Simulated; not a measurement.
**A basis-limit estimate, worked out**

The pair of C₂H₂ (SMILES C#C, atoms 1–4) and CO₂ (SMILES O=C=O, atoms 5–7), both closed shells, in one local arrangement (a lower one may exist), relaxed at PBE0-D4/def2-TZVP:

```
7
angstrom
C 0.6204 -0.5718 -1.2675
C -0.2529 0.2182 -1.4846
H 1.3966 -1.2739 -1.0704
H -1.0300 0.9212 -1.6748
O -1.0885 0.9987 1.6246
C -0.2439 0.2346 1.8263
O 0.5983 -0.5272 2.0462
```

Both fragments are computed in the basis of the whole pair.

Program: an electronic-structure code. Basis: def2-TZVPPD and def2-QZVPPD. Cores are frozen in the correlated methods.

Energies in eV:

| quantity | pair | first fragment | second fragment |
| --- | --- | --- | --- |
| Hartree–Fock, triple zeta (X = 3) | -7199.33423 | -2091.26101 | -5108.05474 |
| Hartree–Fock, quadruple zeta (X = 4) | -7199.62998 | -2091.34933 | -5108.26135 |
| MP2 correlation, X = 3 | -24.81198 | -8.41297 | -16.33517 |
| MP2 correlation, X = 4 | -26.51806 | -8.92602 | -17.52118 |
| CCSD(T) correlation, X = 3 | -26.11693 | -9.19078 | -16.86844 |

Work out the interaction energy at the basis limit: extrapolate Hartree–Fock as E(X) = E∞ + A exp(−7.88 √X) and the MP2 correlation as E(X) = E∞ + B X^−2.97 (the exponents that Neese and Valeev fitted for def2-TZVPP and QZVPP, reused here for the diffuse sets), then add CCSD(T) − MP2 in triple zeta.

Each step is linear, so take the differences first (pair − first fragment − second fragment): Hartree–Fock -0.01848 (X = 3) and -0.01930 (X = 4); MP2 correlation -0.06384 and -0.07086; CCSD(T) correlation -0.05771.
Two points give E∞ = E(4) + w [E(4) − E(3)], with w = 1/(exp(7.88 (2 − √3)) − 1) = 0.1377 for Hartree–Fock and w = 1/((4/3)^2.97 − 1) = 0.7407 for the correlation.
Hartree–Fock: -0.01930 + 0.1377 × (-0.00082) = -0.0194 eV.
MP2 correlation: -0.07086 + 0.7407 × (-0.00702) = -0.0761 eV.
CCSD(T) − MP2: -0.05771 − (-0.06384) = 0.0061 eV.
Sum: -0.0194 + (-0.0761) + 0.0061 = -0.0894 eV, or -2.06 kcal/mol. Plain CCSD(T) in triple zeta gives -0.0762 eV, so the larger basis shifts the result by -0.0132 eV.

No T1 diagnostic of these runs exceeds 0.019.

For scale, one of the runs: CCSD(T)/def2-TZVPPD, 225 basis functions, launched by `dft run in.yaml --threads 4 --pin off --events-out ev --progress --plain --max-ram 9574MiB`. The run took 23 s on 4 CPU threads of an Intel Xeon 6975P-C (shared host), with 4.2 GiB of host memory at its peak.
